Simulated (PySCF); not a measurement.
# Pyrazine (C4H4N2): NMR shifts, electronic excitations and K edges in gas and solvents, part 2 of 2

PySCF 2.14.0. Atoms count from 0.

**8. Excited states and response: PBE0/def2-SVPD in chloroform**

The job: settings as JSON, then the geometry in Å.

```
{"job": {"kind": "uv", "xc": "PBE0", "basis": "def2-SVPD", "solvent": "chloroform", "nstates": 6, "ntriplets": 0}, "charge": 0, "multiplicity": 1}
C      0.930877    -0.283999     0.953266
C      1.220736     0.554249    -0.125710
N      0.314247     0.838366    -1.055756
C     -0.883089     0.280872    -0.903519
C     -1.173041    -0.557161     0.175531
N     -0.266501    -0.841325     1.105570
H      1.691677    -0.506073     1.710047
H      2.213927     1.004456    -0.233975
H     -1.643839     0.502937    -1.660264
H     -2.166374    -1.006976     0.284114
```

Level: TDDFT PBE0/def2-SVPD, vertical, IEF-PCM chloroform (non-equilibrium linear response), core orbitals frozen in the response.

Log:

```text
coarse grid: 8952 points
cycle   1  E = -263.7914159294  dE =  9.891e-01  |g| = 2.247e-01  |ddm| = 7.198e+00
cycle   2  E = -263.7909951073  dE =  4.208e-04  |g| = 2.571e-01  |ddm| = 2.632e+00
cycle   3  E = -263.8047161547  dE = -1.372e-02  |g| = 5.352e-02  |ddm| = 1.630e+00
cycle   4  E = -263.8053103066  dE = -5.942e-04  |g| = 9.219e-03  |ddm| = 1.085e-01
cycle   5  E = -263.8053300868  dE = -1.978e-05  |g| = 3.204e-03  |ddm| = 3.852e-02
cycle   6  E = -263.8053327054  dE = -2.619e-06  |g| = 3.435e-04  |ddm| = 5.999e-03
final grid: 88304 points
cycle   7  E = -263.8359359080  dE = -2.481e-05  |g| = 5.001e-03  |ddm| = 1.054e-01
cycle   8  E = -263.8359358206  dE =  8.743e-08  |g| = 5.250e-03  |ddm| = 5.046e-02
cycle   9  E = -263.8359424286  dE = -6.608e-06  |g| = 8.840e-04  |ddm| = 2.683e-02
cycle  10  E = -263.8359425986  dE = -1.701e-07  |g| = 1.671e-04  |ddm| = 3.037e-03
cycle  11  E = -263.8359426043  dE = -5.637e-09  |g| = 2.261e-05  |ddm| = 6.887e-04
cycle  12  E = -263.8359426044  dE = -1.205e-10  |g| = 2.963e-06  |ddm| = 1.489e-04
converged SCF energy = -263.8359426044

Static polarisability (au): isotropic 71.737, principal 42.549 79.518 93.143

Singlet excitations
state   eV       nm        f      main configurations
  1   4.0111    309.1   0.00609   H->L 1.00
  2   4.7566    260.7   0.00000   H->L+1 1.00
  3   5.4294    228.4   0.15684   H-1->L 0.91, H-3->L+1 0.08
  4   5.7762    214.6   0.00000   H-2->L 0.98
  5   6.5559    189.1   0.12995   H-1->L+1 0.85, H-3->L 0.13
  6   6.6547    186.3   0.00000   H-2->L+1 1.00
```

It took 7.8 s on 1 thread of Intel Xeon 6975P-C, shared host; peak memory 0.72 GiB.

This run: HOMO -7.37 eV, LUMO -1.60 eV; lowest singlet 4.01 eV.

**9. Ultraviolet spectrum: PBE0/def2-SVPD in dichloromethane**

Same as in step 8 but for these lines:

```diff
@@ -1,2 +1,2 @@
-{"job": {"kind": "uv", "xc": "PBE0", "basis": "def2-SVPD", "solvent": "chloroform", "nstates": 6, "ntriplets": 0}, "charge": 0, "multiplicity": 1}
+{"job": {"kind": "uv", "xc": "PBE0", "basis": "def2-SVPD", "solvent": "dichloromethane", "nstates": 6, "ntriplets": 0}, "charge": 0, "multiplicity": 1}
 C      0.930877    -0.283999     0.953266
```

Level: TDDFT PBE0/def2-SVPD, vertical, IEF-PCM dichloromethane (non-equilibrium linear response), core orbitals frozen in the response.

Log:

```text
coarse grid: 8952 points
cycle   1  E = -263.7928414433  dE =  9.877e-01  |g| = 2.226e-01  |ddm| = 7.203e+00
cycle   2  E = -263.7928301518  dE =  1.129e-05  |g| = 2.515e-01  |ddm| = 2.640e+00
cycle   3  E = -263.8058995556  dE = -1.307e-02  |g| = 5.350e-02  |ddm| = 1.616e+00
cycle   4  E = -263.8064953364  dE = -5.958e-04  |g| = 9.150e-03  |ddm| = 1.146e-01
cycle   5  E = -263.8065149739  dE = -1.964e-05  |g| = 3.122e-03  |ddm| = 3.983e-02
cycle   6  E = -263.8065174769  dE = -2.503e-06  |g| = 3.466e-04  |ddm| = 5.945e-03
final grid: 88304 points
cycle   7  E = -263.8371101894  dE = -2.491e-05  |g| = 4.970e-03  |ddm| = 1.065e-01
cycle   8  E = -263.8371102151  dE = -2.576e-08  |g| = 5.175e-03  |ddm| = 5.071e-02
cycle   9  E = -263.8371166209  dE = -6.406e-06  |g| = 8.819e-04  |ddm| = 2.699e-02
cycle  10  E = -263.8371167902  dE = -1.693e-07  |g| = 1.633e-04  |ddm| = 3.057e-03
cycle  11  E = -263.8371167956  dE = -5.405e-09  |g| = 2.233e-05  |ddm| = 6.660e-04
cycle  12  E = -263.8371167958  dE = -1.158e-10  |g| = 2.974e-06  |ddm| = 1.516e-04
converged SCF energy = -263.8371167958

Static polarisability (au): isotropic 75.168, principal 44.585 83.522 97.396

Singlet excitations
state   eV       nm        f      main configurations
  1   4.0238    308.1   0.00606   H->L 1.00
  2   4.7801    259.4   0.00000   H->L+1 1.00
  3   5.4239    228.6   0.15593   H-1->L 0.91, H-3->L+1 0.08
  4   5.8038    213.6   0.00000   H-2->L 0.98
  5   6.5583    189.0   0.12845   H-1->L+1 0.85, H-3->L 0.13
  6   6.6925    185.3   0.00000   H-2->L+1 1.00
```

It took 7.7 s on 1 thread of Intel Xeon 6975P-C, shared host; peak memory 0.72 GiB.

Key values: HOMO -7.39 eV, LUMO -1.61 eV; lowest singlet 4.02 eV.

**10. K-edge absorption: BHandHLYP/aug-pcX-1+pcseg-1**

Same as in step 9 but for these lines:

```diff
@@ -1,2 +1,2 @@
-{"job": {"kind": "uv", "xc": "PBE0", "basis": "def2-SVPD", "solvent": "dichloromethane", "nstates": 6, "ntriplets": 0}, "charge": 0, "multiplicity": 1}
+{"job": {"kind": "xas", "xc": "BHandHLYP", "basis": {"default": "aug-pcX-1", "H": "pcseg-1"}}, "charge": 0, "multiplicity": 1}
 C      0.930877    -0.283999     0.953266
```

Method: core-valence-separated TDA BHandHLYP/aug-pcX-1 H:pcseg-1, K edges, non-relativistic, gas phase.

Log:

```text
coarse grid: 8952 points
cycle   1  E = -264.0526574833  dE =  1.222e+00  |g| = 3.205e-01  |ddm| = 4.978e+00
cycle   2  E = -264.0682806582  dE = -1.562e-02  |g| = 2.586e-01  |ddm| = 8.052e-01
cycle   3  E = -264.0805761933  dE = -1.230e-02  |g| = 7.383e-02  |ddm| = 3.702e-01
cycle   4  E = -264.0817089728  dE = -1.133e-03  |g| = 1.037e-02  |ddm| = 7.010e-02
cycle   5  E = -264.0817343178  dE = -2.535e-05  |g| = 3.543e-03  |ddm| = 1.831e-02
cycle   6  E = -264.0817378191  dE = -3.501e-06  |g| = 6.532e-04  |ddm| = 5.179e-03
final grid: 88304 points
cycle   7  E = -264.1249308841  dE = -6.289e-05  |g| = 2.095e-03  |ddm| = 5.032e-02
cycle   8  E = -264.1249312927  dE = -4.086e-07  |g| = 1.033e-03  |ddm| = 5.295e-03
cycle   9  E = -264.1249315310  dE = -2.383e-07  |g| = 2.991e-04  |ddm| = 1.391e-03
cycle  10  E = -264.1249315519  dE = -2.082e-08  |g| = 6.964e-05  |ddm| = 3.595e-04
cycle  11  E = -264.1249315528  dE = -8.926e-10  |g| = 2.032e-05  |ddm| = 9.199e-05
converged SCF energy = -264.1249315528

C K edge
   eV          f      from atoms
  283.260   0.00000   C0 C3 C1
  283.265   0.00000   C3 C0 C4
  283.283   0.00000   C4 C1 C0
  283.290   0.25134   C4 C1 C0
  285.340   0.00014   C4 C1 C3
  285.342   0.00991   C3 C1 C0
  285.343   0.00087   C4 C0 C1
  285.346   0.00002   C0 C3 C1
  287.063   0.00005   C4 C3 C1
  287.063   0.01980   C1 C0 C4
  287.081   0.05711   C3 C4 C0
  287.086   0.00000   C0 C1 C3
  288.415   0.00623   C4 C3
  288.415   0.00076   C1 C0
  288.428   0.00000   C3 C4 C0
  288.432   0.00252   C0 C1 C3
  288.625   0.00242   C4 C3 C1
  288.626   0.00012   C1 C0 C4
  288.631   0.00030   C3 C0 C4
  288.635   0.00000   C0 C1 C3

N K edge
   eV          f      from atoms
  396.157   0.12437   N5 N2
  396.158   0.00134   N2 N5
  399.768   0.00000   N2 N5
  399.771   0.00000   N5 N2
  401.633   0.00000   N5 N2
  401.635   0.00111   N2 N5
  402.342   0.00017   N5 N2
  402.344   0.00000   N2 N5
  402.643   0.00565   N2 N5
  402.644   0.00000   N5 N2
  402.737   0.00000   N5 N2
  402.739   0.00081   N2 N5
```

Run time: 10 s. Hardware: 1 thread of Intel Xeon 6975P-C, shared host; peak memory 0.83 GiB.

**11. Comparing the runs: NMR shifts**

Shifts (ppm), means over like atoms, with basis size and wall time:

```
                             run     C0    H6     N2  functions   time
     PBE0/pcSseg-1 in chloroform  152.5  8.76  373.0        122  6.4 s
PBE0/pcSseg-1 in dichloromethane  152.8  8.78  371.5        122  5.4 s
     WP04/pcSseg-1 in chloroform  151.9  8.49  363.9        122  5.5 s
  wB97X-D/pcSseg-1 in chloroform  153.5  8.77  373.5        122  6.8 s
```

**12. Comparing the runs: electronic excitations**

Excitations and ground-state properties, with basis size and wall time:

```
                              run  lowest singlet (eV)  brightest (eV)      f  gap (eV)  α (Å³)  μ (D)  functions   time
                   PBE0/def2-SVPD                 3.96            5.54  0.104      5.71    8.43   0.00        152   11 s
     PBE0/def2-SVPD in chloroform                 4.01            5.43  0.157      5.77   10.63   0.00        152  7.8 s
PBE0/def2-SVPD in dichloromethane                 4.02            5.42  0.156      5.78   11.14   0.00        152  7.7 s
```

The continuum's effect on the ground state:

```
        solvent     ε  polarisation energy (Eh)  μ (D)
     chloroform  4.71                   -0.0064   0.00
dichloromethane  8.93                   -0.0079   0.00
```

**13. Results**

This closing draws on all 2 parts.

| quantity | value |
| --- | --- |
| point group | D2h |
| rotational constants (main isotopes) | 6.43, 5.97, 3.10 GHz |
| 13C shifts against TMS (PBE0/pcSseg-1, chloroform, means over atoms taken as alike) | 152.5 ppm |
| 1H shifts against TMS (PBE0/pcSseg-1, chloroform, means over atoms taken as alike) | 8.76 ppm |
| 15N shifts against NH3 (PBE0/pcSseg-1, chloroform, means over atoms taken as alike) | 373.0 ppm |
| lowest singlet (PBE0/def2-SVPD) | 3.96 eV (313 nm), f = 0.005 |
| brightest single state of those computed | state 3, 5.54 eV, f = 0.104 |
| surface potential, least and greatest | -1.44 V and 1.08 V |
| C K edge | first line 283.26 eV, strongest 283.29 eV (f = 0.251) |
| N K edge | first line 396.16 eV, strongest 396.16 eV (f = 0.124) |
| range of the shift of N2 (PBE0/pcSseg-1 runs) | 371.5 to 373.0 ppm |
| range of the lowest singlet | 3.96 to 4.02 eV |

The lowest computed singlet (3.96 eV, vertical) stands against 3.93 eV for the lowest singlet in the measured list; the two are paired by order alone, not by symmetry. The lowest singlet, at 3.96 eV, is HOMO→LUMO 1.00 and is weak; of the 6 states computed, the strongest absorption comes from state 3 at 5.54 eV (the last state computed is bright too, and its partners may lie past the list). The dipole moment, 0.00 D, compares with 0.00 D measured (one conformer here). At the N edge the strongest single line lifts a 1s electron of N5 and N2 into LUMO (weight 0.83), and it is the first line. Absolute edge energies from this method are off by several eV; spacings are better. The continuum holds electrostatics alone: no hydrogen bonds to the solvent, and the gas-phase geometry is kept.
